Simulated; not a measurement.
in.yaml

```yaml
crystal:
  periodic: [false, false, false]
  atoms:
    - {symbol: Ga, position_ang: [0.084041, 0.058099, 1.683365]}
    - {symbol: Ge, position_ang: [-0.080833, -0.172498, -1.058212]}
    - {symbol: O, position_ang: [-0.004213, 0.453217, -2.558142]}
    - {symbol: H, position_ang: [0.078896, 1.218540, 0.424646]}
basis:
  gaussian: {orbitals: aug-cc-pVDZ}
magnetization: {spin_polarized: false}
correlation: {method: ccsd, electrons: outside_noble_gas}
scf: {omitted_lower_state_checks: [cluster_reference]}
output: {forces: true}
```

```sh
$ dft run in.yaml --threads 1 --pin off --events-out ev --progress --plain --max-ram 2393MiB
```

Output:

```
these checks for a lower state are left out or cut short: cluster_reference
1122 factors; integrals over basis functions are off by at most 6.1e-4 eV
mean field evaluation 1: about -110851.7206 eV, gradient 5.1e1 eV
mean field evaluation 2: about -110851.7233 eV, gradient 5.1e1 eV
mean field evaluation 4: about -110857.8289 eV, gradient 4.4e0 eV
mean field evaluation 8: about -110857.9423 eV, gradient 1.2e-1 eV
mean field evaluation 16: about -110851.7212 eV, gradient 5.1e1 eV
mean field -110857.94259374 eV, -4073.9542481075 hartree, gradient 1.3e-6 eV, S^2 0.000000; 0 other end points of the search recorded, 0 dependent functions left out
29 core orbitals not correlated: weight in the atoms' cores, before any rotation towards them, 0.994 or more for the frozen orbitals, at most 0.011 for the correlated occupied ones
reference -110857.94259374 eV, -4073.9542481075 hartree; 7, 7 occupied and 68, 68 virtual orbitals, 1122 factors
second order -9.80449455 eV of doubles, -0.00000000 eV of singles
cycle   1  -9.49834009 eV  change    3.1e-1 eV  update   1.8e-1
cycle   2  -10.01271820 eV  change   -5.1e-1 eV  update   9.4e-2
cycle   3  -10.20977418 eV  change   -2.0e-1 eV  update   4.0e-2
cycle   4  -10.20699236 eV  change    2.8e-3 eV  update   1.3e-2
cycle   5  -10.19991097 eV  change    7.1e-3 eV  update   6.3e-3
cycle   6  -10.20328335 eV  change   -3.4e-3 eV  update   2.7e-3
cycle   7  -10.20349404 eV  change   -2.1e-4 eV  update   1.2e-3
cycle   8  -10.20261740 eV  change    8.8e-4 eV  update   5.0e-4
cycle   9  -10.20259389 eV  change    2.4e-5 eV  update   2.1e-4
cycle  10  -10.20281041 eV  change   -2.2e-4 eV  update   9.0e-5
cycle  11  -10.20272456 eV  change    8.6e-5 eV  update   4.8e-5
cycle  12  -10.20270290 eV  change    2.2e-5 eV  update   2.2e-5
cycle  13  -10.20272772 eV  change   -2.5e-5 eV  update   9.4e-6
cycle  14  -10.20271707 eV  change    1.1e-5 eV  update   4.8e-6
cycle  15  -10.20272060 eV  change   -3.5e-6 eV  update   3.1e-6
WARN: the results are in doubt because among natural orbitals full CI differs from the method by -0.125 eV
the calculation of the forces begins
Total energy: -110868.14531433 eV, -4074.3291911738 hartree
Atom 0 at     0.084041     0.058099     1.683365 Å, force     0.019257    -0.319314     0.770839 eV/Å
Atom 1 at    -0.080833    -0.172498    -1.058212 Å, force    -0.129718    -0.989917     0.757042 eV/Å
Atom 2 at    -0.004213     0.453217    -2.558142 Å, force     0.075057     0.671741    -1.319583 eV/Å
Atom 3 at     0.078896     1.218540     0.424646 Å, force     0.035404     0.637490    -0.208298 eV/Å
Dipole moment:    -0.016022    -0.200580     0.996726 e Å
In doubt: among natural orbitals full CI differs from the method by -0.125 eV
Checks for a lower state left out: cluster_reference
```

Forces (eV/Å):
```
Ga   0.019 -0.319  0.771
Ge  -0.130 -0.990  0.757
O    0.075  0.672 -1.320
H    0.035  0.637 -0.208
```

Ran on 1 thread of Arm Neoverse N1, shared host: 28 s wall, 0.35 GiB peak host memory.
